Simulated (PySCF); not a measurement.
**C4H9N2: g tensor and hyperfine couplings**

Species: C₄H₉N₂ (doublet state).
Structure used (GFN2-xTB), in Å, numbered top down from 1:
```xyz
15
C4H9N2 angstrom
C      2.337   -0.069   -0.400
C      1.378    0.716    0.175
C      0.013    0.456    0.218
N     -0.858    1.316    0.858
C     -0.596   -0.780   -0.384
N     -2.014   -0.880   -0.058
H      2.100   -0.997   -0.886
H      3.369    0.226   -0.388
H      1.696    1.641    0.642
H     -0.533    2.262    0.980
H     -1.817    1.218    0.557
H     -0.510   -0.723   -1.477
H     -0.015   -1.661   -0.061
H     -2.124   -1.063    0.935
H     -2.429   -1.655   -0.562
```

The hyperfine couplings belong to this conformer and change with its torsions.

Identity: `C=C[C](N)CN` [radical].

Computed, not measured: PySCF, UKS B3LYP, pcH-1 on C H N, non-relativistic, mean-field spin-orbit, GIAO. Geometry: GFN2-xTB, one conformer, isolated molecule. The geometry wasn't refined by DFT: couplings that depend on bond lengths, twists or pyramidal angles can differ widely from those at the functional's own minimum. The SCF solution wasn't tested for stability.

* g1, g2, g3: 2.00213, 2.00273, 2.00335
* g_iso: 2.00274
* Form of g: rhombic: the two nearest values differ by 49 % of g3 − g1
* ⟨S²⟩: 0.7678 (exact 0.7500)
* α and β electrons: 24, 23
* Total energy: -267.31611 Eh
* Basis functions: 240

Isotropic coupling and dipolar principal values T1 to T3, in MHz:

```csv
atom,isotope,a_iso,T1,T2,T3,Mulliken spin population
C1,13C,45.6,-44.1,-42.5,86.6,0.59
C2,13C,-38.9,-17.6,6.1,11.5,-0.19
C3,13C,44.0,-44.9,-44.1,89.0,0.50
N4,14N,18.0,-9.3,-8.9,18.2,0.14
C5,13C,-19.4,-1.0,-0.3,1.4,-0.04
N6,14N,0.8,-0.3,-0.1,0.4,0.00
H7,1H,-34.5,-19.0,-0.3,19.4,-0.02
H8,1H,-36.2,-21.9,0.2,21.6,-0.03
H9,1H,7.2,-5.0,-0.5,5.4,0.01
H10,1H,4.2,-9.7,-4.6,14.3,0.00
H11,1H,6.2,-10.0,-4.6,14.6,0.00
H12,1H,53.4,-3.5,-1.9,5.4,0.03
H13,1H,38.5,-3.7,-1.6,5.2,0.02
H14,1H,0.0,-2.2,-1.6,3.8,0.00
H15,1H,-1.5,-1.2,-1.0,2.2,0.00
```

The Mulliken spin populations are largest on C1 (+0.59), C3 (+0.50), C2 (-0.19) and N4 (+0.14). The positive populations add up to 1.29 and the negative ones to -0.29, together 2S = 1. The angles at C1 add up to 360.0°, so it is planar.

The SMILES `C=C[C](N)CN` draws the unpaired electron on C3, whose computed spin population is only +0.50.

Axes: g2 points within 7° of the C3–N4 bond.

Under fast tumbling the dipolar parts average out, and these isotropic splittings remain: 2 × 1H (H12/H13, I = 1/2, 3 lines) with 1.64 mT, 1 × 1H (H8, I = 1/2, 2 lines) with 1.29 mT, 1 × 1H (H7, I = 1/2, 2 lines) with 1.23 mT, 1 × 14N (N4, I = 1, 3 lines) with 0.64 mT, 1 × 1H (H9, I = 1/2, 2 lines) with 0.26 mT and 2 × 1H (H10/H11, I = 1/2, 3 lines) with 0.19 mT.

Means are taken over nuclei equivalent by connectivity, which assumes that they swap fast. The 1H value of +45.9 MHz is a mean of couplings from 38.5 to 53.4 MHz in this one geometry, not an average over conformers.

The 13C coupling of C1 (45.6 MHz) shows only in satellite lines or after enrichment, since that isotope makes up about 1.07 % of natural carbon.

The spin density at the nucleus, in bohr⁻³, is negative for C2 (-0.0346), C5 (-0.0173) and H8 (-0.0081), for instance. A restricted open-shell determinant has no negative spin density anywhere; here it arises because α and β orbitals differ (spin polarisation).

Run time: the PySCF run behind this (15 atoms in its input) took 38 s (wall time) on one thread of Arm Neoverse V1, with a peak memory of 0.87 GiB. The host was shared with other jobs.
